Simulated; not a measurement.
Molecular dynamics of ClH₄NSi

The input (input.yaml):

```yaml
crystal:
  periodic: [false, false, false]
  atoms:
    - { symbol: Si, position_ang: [0.2188, 0.064379, -0.529751] }
    - { symbol: Cl, position_ang: [1.195584, -0.091338, 1.965816] }
    - { symbol: H, position_ang: [1.555705, 0.081175, 0.438884] }
    - { symbol: "N", position_ang: [-0.805578, 1.410757, -0.707185] }
    - { symbol: H, position_ang: [-1.808038, 1.392857, -0.552627] }
    - { symbol: H, position_ang: [-0.449002, 2.351367, -0.832942] }
    - { symbol: H, position_ang: [-0.739171, -1.079696, -0.369495] }
basis:
  gaussian: { orbitals: def2-SVP }
hamiltonian:
  xc: pbe0
  dispersion: d4
md:
  timestep: 0.5
  n_steps: 200
  ensemble: nve
  temperature: 100.0
  initial_velocities: maxwell_boltzmann
  seed: 8802
```

Command:

```bash
$ dft run input.yaml --threads 1 --pin off --max-ram 2048MiB --backend cpu --events-out ev --progress --plain --runs-dir out
```

It starts at the highest image of a converged band. Of that band: Neighbouring images differ by up to 1.5 eV, so the band resolves the path poorly. A vibrational analysis at the climbing image gives one clearly imaginary mode, 724i cm⁻¹: a first-order saddle point.

Output, in part (one step line in 7, the closing report, with atoms numbered from 0):

```
md step     0: t =     0.00 fs  T =   100.0 K  F+E_penalty+E_count = -21938.01130643 eV  E_kin = 0.064630 eV  conserved = -21937.94667643 eV  (25 SCF iters)
md step     7: t =     3.50 fs  T =    63.6 K  F+E_penalty+E_count = -21937.98767145 eV  E_kin = 0.041107 eV  conserved = -21937.94656435 eV  (25 SCF iters)
md step    14: t =     7.00 fs  T =    25.5 K  F+E_penalty+E_count = -21937.96296466 eV  E_kin = 0.016489 eV  conserved = -21937.94647550 eV  (25 SCF iters)
md step    21: t =    10.50 fs  T =    35.6 K  F+E_penalty+E_count = -21937.96948646 eV  E_kin = 0.022992 eV  conserved = -21937.94649490 eV  (24 SCF iters)
md step    28: t =    14.00 fs  T =    79.4 K  F+E_penalty+E_count = -21937.99791313 eV  E_kin = 0.051302 eV  conserved = -21937.94661111 eV  (24 SCF iters)
md step    35: t =    17.50 fs  T =    95.2 K  F+E_penalty+E_count = -21938.00819676 eV  E_kin = 0.061534 eV  conserved = -21937.94666283 eV  (24 SCF iters)
md step    42: t =    21.00 fs  T =    76.0 K  F+E_penalty+E_count = -21937.99560289 eV  E_kin = 0.049107 eV  conserved = -21937.94649636 eV  (28 SCF iters)
md step    49: t =    24.50 fs  T =   102.7 K  F+E_penalty+E_count = -21938.01292132 eV  E_kin = 0.066348 eV  conserved = -21937.94657296 eV  (24 SCF iters)
md step    56: t =    28.00 fs  T =   115.9 K  F+E_penalty+E_count = -21938.02140079 eV  E_kin = 0.074911 eV  conserved = -21937.94648937 eV  (24 SCF iters)
md step    63: t =    31.50 fs  T =   193.9 K  F+E_penalty+E_count = -21938.07199328 eV  E_kin = 0.125327 eV  conserved = -21937.94666674 eV  (24 SCF iters)
md step    70: t =    35.00 fs  T =   218.8 K  F+E_penalty+E_count = -21938.08807330 eV  E_kin = 0.141399 eV  conserved = -21937.94667394 eV  (24 SCF iters)
md step    77: t =    38.50 fs  T =   205.5 K  F+E_penalty+E_count = -21938.07929883 eV  E_kin = 0.132787 eV  conserved = -21937.94651207 eV  (23 SCF iters)
md step    84: t =    42.00 fs  T =   226.3 K  F+E_penalty+E_count = -21938.09283301 eV  E_kin = 0.146249 eV  conserved = -21937.94658351 eV  (24 SCF iters)
md step    91: t =    45.50 fs  T =   234.5 K  F+E_penalty+E_count = -21938.09809745 eV  E_kin = 0.151580 eV  conserved = -21937.94651729 eV  (24 SCF iters)
md step    98: t =    49.00 fs  T =   294.0 K  F+E_penalty+E_count = -21938.13681664 eV  E_kin = 0.190036 eV  conserved = -21937.94678100 eV  (24 SCF iters)
md step   105: t =    52.50 fs  T =   295.6 K  F+E_penalty+E_count = -21938.13761674 eV  E_kin = 0.191040 eV  conserved = -21937.94657669 eV  (24 SCF iters)
md step   112: t =    56.00 fs  T =   289.2 K  F+E_penalty+E_count = -21938.13348322 eV  E_kin = 0.186913 eV  conserved = -21937.94657026 eV  (24 SCF iters)
md step   119: t =    59.50 fs  T =   268.7 K  F+E_penalty+E_count = -21938.12017789 eV  E_kin = 0.173636 eV  conserved = -21937.94654172 eV  (24 SCF iters)
md step   126: t =    63.00 fs  T =   285.0 K  F+E_penalty+E_count = -21938.13074757 eV  E_kin = 0.184178 eV  conserved = -21937.94656916 eV  (24 SCF iters)
md step   133: t =    66.50 fs  T =   339.1 K  F+E_penalty+E_count = -21938.16602023 eV  E_kin = 0.219148 eV  conserved = -21937.94687179 eV  (24 SCF iters)
md step   140: t =    70.00 fs  T =   300.7 K  F+E_penalty+E_count = -21938.14071078 eV  E_kin = 0.194314 eV  conserved = -21937.94639650 eV  (22 SCF iters)
md step   147: t =    73.50 fs  T =   333.8 K  F+E_penalty+E_count = -21938.16256601 eV  E_kin = 0.215743 eV  conserved = -21937.94682333 eV  (24 SCF iters)
md step   154: t =    77.00 fs  T =   292.9 K  F+E_penalty+E_count = -21938.13589108 eV  E_kin = 0.189313 eV  conserved = -21937.94657761 eV  (23 SCF iters)
md step   161: t =    80.50 fs  T =   292.1 K  F+E_penalty+E_count = -21938.13530511 eV  E_kin = 0.188752 eV  conserved = -21937.94655308 eV  (23 SCF iters)
md step   168: t =    84.00 fs  T =   336.8 K  F+E_penalty+E_count = -21938.16444605 eV  E_kin = 0.217642 eV  conserved = -21937.94680453 eV  (24 SCF iters)
md step   175: t =    87.50 fs  T =   307.1 K  F+E_penalty+E_count = -21938.14484949 eV  E_kin = 0.198478 eV  conserved = -21937.94637125 eV  (23 SCF iters)
md step   182: t =    91.00 fs  T =   308.2 K  F+E_penalty+E_count = -21938.14587219 eV  E_kin = 0.199179 eV  conserved = -21937.94669309 eV  (24 SCF iters)
md step   189: t =    94.50 fs  T =   283.7 K  F+E_penalty+E_count = -21938.12996998 eV  E_kin = 0.183348 eV  conserved = -21937.94662225 eV  (24 SCF iters)
md step   196: t =    98.00 fs  T =   279.9 K  F+E_penalty+E_count = -21938.12736839 eV  E_kin = 0.180876 eV  conserved = -21937.94649190 eV  (23 SCF iters)
md step   200: t =   100.00 fs  T =   293.8 K  F+E_penalty+E_count = -21938.13655680 eV  E_kin = 0.189894 eV  conserved = -21937.94666295 eV  (26 SCF iters)
Total energy: -21938.13658166 eV, -806.2116491730 hartree
Atom 0 at     0.051555     0.070124    -1.006923 Å, force     0.310137    -0.301167     0.078697 eV/Å
Atom 1 at     1.360767    -0.122270     2.355567 Å, force    -0.487842    -0.024450     0.641934 eV/Å
Atom 2 at     2.081190    -0.094709     1.316703 Å, force     0.460144     0.016716    -0.722438 eV/Å
Atom 3 at    -0.894586     1.474454    -0.776822 Å, force     0.202499     0.044012    -0.024805 eV/Å
Atom 4 at    -1.869718     1.437878    -0.518478 Å, force    -0.250373     0.306905     0.072504 eV/Å
Atom 5 at    -0.496084     2.415708    -0.820952 Å, force    -0.291163    -0.348691     0.007880 eV/Å
Atom 6 at    -1.068505    -0.970523    -0.737794 Å, force     0.056599     0.306675    -0.053773 eV/Å
Dipole moment:    -0.164921     0.377962    -0.085108 e Å
```

The run went to its last step. The conserved energy stayed within 0.044 meV per atom of its start (net change 0.0019 meV per atom), so the integration is sound. The kinetic energy rose, since the run started high on the potential surface and went downhill. It ends in pieces (ClH + H3NSi), so much of that is their flight and rotation, not heat. A run of 0.1 ps of so small a system gives no equilibrium averages. The orbitals stay closed-shell, which can raise the energy where a bond breaks towards radicals; this wasn't checked here.

Between its relaxed ends the band would form Cl2–H3 and break Si1–Cl2, Si1–H3. These pairs go: Cl2–H3 1.58 → 1.26 Å, Si1–Cl2 2.68 → 3.61 Å, Si1–H3 1.65 → 3.09 Å. In the last frame they stand as after the step (other bonds may differ from the relaxed reactants and products). It ends as ClH + H3NSi. Pairs count as bonded within 1.25 times the sum of covalent radii (0.12 Å more for H–H).

Last frame:

```xyz
7
Properties=species:S:1:pos:R:3
Si 0.052 0.070 -1.007
Cl 1.361 -0.122 2.356
H 2.081 -0.095 1.317
N -0.895 1.474 -0.777
H -1.870 1.438 -0.518
H -0.496 2.416 -0.821
H -1.069 -0.971 -0.738
```

Run time: 5.5 min on 1 thread of Arm Neoverse V2 (shared host), peak memory 0.12 GiB.
